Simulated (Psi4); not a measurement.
# C3H7F (2-fluoropropane): B3LYP/cc-pVDZ

What is the energy change on altering one bond length of C3H7F (2-fluoropropane) at B3LYP/cc-pVDZ? 

Program for the calculation: Psi4 1.11.

## Step 1: The system as given

The species is C3H7F (11 atoms), meant as a singlet with charge 0. As SMILES, `CC(C)F`. The shape is that of a PBE0-D4/def2-TZVP optimisation.

Bond lengths: C1–C2 1.508 Å, C2–C3 1.508 Å, C2–F4 1.396 Å, C1–H5 1.091 Å, C1–H6 1.092 Å, C1–H7 1.092 Å, C2–H8 1.096 Å, C3–H9 1.092 Å, C3–H10 1.091 Å, C3–H11 1.092 Å. Some angles: C1–C2–C3 113.9°, C1–C2–F4 108.3°, C3–C2–F4 108.3°, C1–C2–H8 110.1°, C3–C2–H8 110.1°, F4–C2–H8 105.9°, C2–C1–H5 110.6°, C2–C1–H6 110.3°, C2–C1–H7 110.4°, C2–C3–H9 110.4°.

## Step 2: The energy at B3LYP/cc-pVDZ

calc.in reads:

```
memory 1600 mb

molecule {
  0 1
  C
  C 1 R2
  C 2 R3 1 A3
  F 2 R4 3 A4 1 D4
  H 1 R5 2 A5 4 D5
  H 1 R6 5 A6 2 D6
  H 1 R7 5 A7 6 D7
  H 2 R8 4 A8 1 D8
  H 3 R9 2 A9 8 D9
  H 3 R10 9 A10 2 D10
  H 3 R11 10 A11 9 D11

  R2 = 1.507872
  R3 = 1.507821
  A3 = 113.85887
  R4 = 1.395975
  A4 = 108.25902
  D4 = 120.43626
  R5 = 1.091138
  A5 = 110.58045
  D5 = 56.8664
  R6 = 1.092402
  A6 = 108.41938
  D6 = -121.0406
  R7 = 1.092498
  A7 = 108.64619
  D7 = -117.70059
  R8 = 1.096392
  A8 = 105.93567
  D8 = 118.06034
  R9 = 1.092496
  A9 = 110.3566
  D9 = 178.72969
  R10 = 1.091133
  A10 = 108.63987
  D10 = 121.39149
  R11 = 1.092465
  A11 = 108.42862
  D11 = -117.69456
  units angstrom
  symmetry c1
}

set {
  reference rks
  puream true
  e_convergence 1e-09
  d_convergence 1e-08
  scf_type pk
  dft_radial_points 99
  dft_spherical_points 590
}

result, w = energy("b3lyp/cc-pVDZ", return_wfn=True)
print_variables()
```

The run is started by

```
psi4 -i calc.in -o calc.out -n 1
```

calc.out (excerpt; [...] marks lines left out):

```text
[...]
  Running in c1 symmetry.
[...]
  Nuclear repulsion =  133.058594560611880
[...]
  Multiplicity = 1
[...]
  Nalpha       = 17
  Nbeta        = 17
[...]
    Number of basis functions: 91
[...]
   @RKS iter   1:  -218.05461995544565   -2.26156e-01   8.68301e-03 ADIIS/DIIS
[...]
   @RKS iter  11:  -218.38614095999134   -7.95808e-13   2.15840e-09 DIIS
[...]
    Orbital Energies [Eh]
    ---------------------
    Doubly Occupied:
       1A    -24.659864     2A    -10.256178     3A    -10.182101
       4A    -10.182078     5A     -1.173794     6A     -0.789159
       7A     -0.700957     8A     -0.595120     9A     -0.500577
      10A     -0.466508    11A     -0.454117    12A     -0.400879
      13A     -0.396248    14A     -0.385973    15A     -0.372611
      16A     -0.323729    17A     -0.318958
[...]
  @RKS Final Energy:  -218.38614095999134
   => Energetics <=
    Nuclear Repulsion Energy =            133.0585945606118798
    One-Electron Energy =                -561.4903806609711410
    Two-Electron Energy =                 233.8303038375572100
    DFT Exchange-Correlation Energy =     -23.7846586971892968
    Empirical Dispersion Energy =           0.0000000000000000
    VV10 Nonlocal Energy =                  0.0000000000000000
    Total Energy =                       -218.3861409599913372
[...]
 Multipole Moments:
 ------------------------------------------------------------------------------------
     Multipole            Electronic (a.u.)      Nuclear  (a.u.)        Total (a.u.)
 ------------------------------------------------------------------------------------
 L = 1.  Multiply by 2.5417464519 to convert [e a0] to [Debye]
 Dipole X            :         -3.2421798            3.7708795            0.5286996
 Dipole Y            :          3.8377102           -4.1922722           -0.3545621
 Dipole Z            :          2.4989618           -2.7297766           -0.2308148
 Magnitude           :                                                    0.6771359
[...]
```

Wall time 19 s (1 thread of Intel Xeon 6975P-C (Granite Rapids), shared host); peak memory 0.89 GiB.

## Step 3: The distorted shape: energy and gradient at B3LYP/cc-pVDZ

calc.py reads:

```python
import psi4

psi4.set_memory(1600000000)
psi4.set_num_threads(1)
psi4.set_output_file('c3h7f.out', False)

molecule = psi4.geometry("""
0 1
C     -0.375854     1.045280    -0.620036
C     -0.620954    -0.306420     0.001664
C      0.485046    -0.766020     0.917664
F     -0.755454    -1.242220    -1.025436
H     -1.183254     1.303580    -1.307036
H     -0.321954     1.814280     0.153964
H      0.707700     1.043900    -1.256000
H     -1.577954    -0.307020     0.536664
H      1.437146    -0.788520     0.382364
H      0.275946    -1.766520     1.299564
H      0.581446    -0.085420     1.766764
units angstrom
symmetry c1
""")

psi4.set_options({
    'basis': 'cc-pVDZ',
    'puream': True,
    'e_convergence': 1e-09,
    'd_convergence': 1e-08,
    'scf_type': 'pk',
    'dft_radial_points': 99,
    'dft_spherical_points': 590,
})

result, w = psi4.gradient("b3lyp", return_wfn=True)
psi4.oeprop(w, "MAYER_INDICES", "QUADRUPOLE", "DIPOLE", title="B3LYP")
print('gradient / Eh bohr^-1')
print(result.np.round(6))
print(f'energy = {w.energy():.10f} Eh')
```

The run is started by

```
python calc.py
```

c3h7f.out (excerpt; [...] marks lines left out):

```text
[...]
  Running in c1 symmetry.
[...]
  Nuclear repulsion =  132.459215777304593
[...]
  Multiplicity = 1
[...]
  Nalpha       = 17
  Nbeta        = 17
[...]
    Number of basis functions: 91
[...]
   @RKS iter   1:  -218.04538554047443   -2.66748e-01   8.60434e-03 ADIIS/DIIS
[...]
   @RKS iter  11:  -218.37547379561440   -1.40972e-11   5.89164e-09 DIIS
[...]
    Orbital Energies [Eh]
    ---------------------
    Doubly Occupied:
       1A    -24.660423     2A    -10.258165     3A    -10.196954
       4A    -10.182398     5A     -1.174348     6A     -0.787886
       7A     -0.696826     8A     -0.591846     9A     -0.499916
      10A     -0.467470    11A     -0.453557    12A     -0.401614
      13A     -0.391010    14A     -0.375632    15A     -0.370670
      16A     -0.324728    17A     -0.318642
[...]
  @RKS Final Energy:  -218.37547379561440
   => Energetics <=
    Nuclear Repulsion Energy =            132.4592157773045926
    One-Electron Energy =                -560.3126407680813372
    Two-Electron Energy =                 233.2210371818874250
    DFT Exchange-Correlation Energy =     -23.7430859867251165
    Empirical Dispersion Energy =           0.0000000000000000
    VV10 Nonlocal Energy =                  0.0000000000000000
    Total Energy =                       -218.3754737956143970
[...]
  -Total Gradient:
     Atom            X                  Y                   Z
    ------   -----------------  -----------------  -----------------
       1       -0.052519624888     0.000883310030     0.029610454438
       2       -0.004498021584    -0.000348604498     0.002227101256
       3        0.000960844676    -0.000428051660    -0.000918542084
       4        0.001180150793     0.006135018204     0.006200275456
       5        0.002282496620    -0.001600282208     0.005981077920
       6       -0.002767848482    -0.005240541036    -0.003033849853
       7        0.055146684352    -0.000576057284    -0.031943191195
       8        0.005686100368    -0.001493620717    -0.003593098510
       9       -0.005449235378     0.000357399557     0.003038793959
      10        0.001033394016     0.005944355442    -0.002281416751
      11       -0.001061690588    -0.003637785284    -0.005289296636
[...]
```

Standard output:

```text
gradient / Eh bohr^-1
[[-0.05252   0.000883  0.02961 ]
 [-0.004498 -0.000349  0.002227]
 [ 0.000961 -0.000428 -0.000919]
 [ 0.00118   0.006135  0.0062  ]
 [ 0.002282 -0.0016    0.005981]
 [-0.002768 -0.005241 -0.003034]
 [ 0.055147 -0.000576 -0.031943]
 [ 0.005686 -0.001494 -0.003593]
 [-0.005449  0.000357  0.003039]
 [ 0.001033  0.005944 -0.002281]
 [-0.001062 -0.003638 -0.005289]]
energy = -218.3754737956 Eh
```

Run time: 24 s. Hardware: 1 thread of Intel Xeon 6975P-C (Granite Rapids), shared host; peak memory 0.89 GiB.

## Step 4: Outcome

Level: B3LYP/cc-pVDZ.

```
                                                         quantity          value
                                        first shape: total energy  -218.38614 Eh
                                       first shape: dipole moment         1.72 D
                                         first shape: HOMO energy       -8.68 eV
                                         first shape: LUMO energy        1.60 eV
                                       first shape: HOMO–LUMO gap       10.28 eV
                                    distorted shape: total energy  -218.37547 Eh
                                   distorted shape: dipole moment         1.74 D
                                     distorted shape: HOMO energy       -8.67 eV
                                     distorted shape: LUMO energy        1.52 eV
                                   distorted shape: HOMO–LUMO gap       10.19 eV
                        distorted shape: largest force on an atom     3.277 eV/Å
energy change with the C1–H7 bond stretched from 1.092 to 1.256 Å       0.290 eV
```

What this shows: With the C1–H7 bond stretched from 1.092 to 1.256 Å the energy rises by 0.29 eV (28.0 kJ/mol). The first shape isn't relaxed at this level, so the change isn't measured from a minimum.
